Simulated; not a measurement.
A structure relaxed at PBE0-D4/def2-TZVP, charge 0, multiplicity 1:

```json
{"atom": "N1", "x (Å)": "0.301", "y (Å)": "-0.479", "z (Å)": "3.070"}
{"atom": "C2", "x (Å)": "0.556", "y (Å)": "-0.184", "z (Å)": "1.988"}
{"atom": "C3", "x (Å)": "0.863", "y (Å)": "0.188", "z (Å)": "0.609"}
{"atom": "C4", "x (Å)": "0.822", "y (Å)": "-1.022", "z (Å)": "-0.298"}
{"atom": "C5", "x (Å)": "-0.246", "y (Å)": "-1.004", "z (Å)": "-1.082"}
{"atom": "C6", "x (Å)": "-1.107", "y (Å)": "0.201", "z (Å)": "-0.852"}
{"atom": "C7", "x (Å)": "-0.207", "y (Å)": "1.118", "z (Å)": "-0.012"}
{"atom": "H8", "x (Å)": "1.848", "y (Å)": "0.665", "z (Å)": "0.621"}
{"atom": "H9", "x (Å)": "1.563", "y (Å)": "-1.809", "z (Å)": "-0.242"}
{"atom": "H10", "x (Å)": "-0.503", "y (Å)": "-1.786", "z (Å)": "-1.786"}
{"atom": "H11", "x (Å)": "-2.020", "y (Å)": "-0.084", "z (Å)": "-0.315"}
{"atom": "H12", "x (Å)": "-1.427", "y (Å)": "0.679", "z (Å)": "-1.781"}
{"atom": "H13", "x (Å)": "-0.749", "y (Å)": "1.688", "z (Å)": "0.742"}
{"atom": "H14", "x (Å)": "0.305", "y (Å)": "1.828", "z (Å)": "-0.664"}
```

Give its formula and SMILES.

C6H7N, `N#CC1C=CCC1`.

Point group (tolerance 0.08 Å, 0.16 Å for H)?

C1.

Summarise the bond lengths by kind.

1 × C–N 1.150 Å; 6 × C–C 1.326 to 1.548 Å; 7 × C–H 1.082 to 1.096 Å.

Program: an electronic-structure code.

Wall-clock times of runs on this molecule (14 atoms): PBE0-D4/def2-TZVP relaxation, 41 s; PBE0-D4/def2-TZVP vibrational analysis, 1.7 min. They ran on one NVIDIA H100 GPU, with 2 threads of AMD EPYC 7R13. The hosts and some GPUs were shared with other jobs. The program was a development build.
